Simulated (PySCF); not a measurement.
Highest orbital energy against ionisation energy along group 16

Calculated with PySCF 2.14, no spin-orbit coupling. Each cell gives −ε(HOMO) / ΔSCF in eV; NIST values include spin-orbit coupling, (s) semi-empirical, (t) theoretical.

```
                            species              UHF             LDA             PBE            PBE0          r2SCAN  NIST (lowest levels)
  O (aug-cc-pVTZ-DK, spin-free X2C)  14.190 / 12.024  7.445 / 13.996  7.589 / 14.055  9.475 / 13.843  7.914 / 13.709                13.618
  S (aug-cc-pVTZ-DK, spin-free X2C)   10.308 / 9.224  6.162 / 10.553  6.147 / 10.417  7.409 / 10.391  6.408 / 10.365                10.360
 Se (aug-cc-pVTZ-DK, spin-free X2C)    9.451 / 8.541   5.810 / 9.883   5.705 / 9.634   6.859 / 9.621   5.985 / 9.666                 9.752
Te (aug-cc-pVTZ-DK3, spin-free X2C)    8.483 / 7.726   5.405 / 9.004   5.265 / 8.727   6.282 / 8.726   5.500 / 8.735                 9.010
Po (aug-cc-pVTZ-DK3, spin-free X2C)    7.963 / 7.270   5.161 / 8.619   4.985 / 8.311   5.937 / 8.291   5.181 / 8.253                 8.418
```

Problem. How far is −ε(HOMO) from ΔSCF on average for each method, and why?

Solution. UHF 1.12 eV; LDA -4.41 eV; PBE -4.29 eV; PBE0 -2.98 eV; r2SCAN -3.95 eV. Hartree-Fock orbital energies lack relaxation and so exceed the ΔSCF value; semilocal functionals have convex E(N) from self-interaction, so their HOMO lies far too high; exact exchange moves hybrids part of the way back.

Timing: of two of the runs behind this (PySCF), the shorter took 0.64 s of wall time and the longer 2.7 s, on one thread of Arm Neoverse V2. The hosts were shared, so the times are rough. Work shared with other runs, such as the integrals, isn't counted.
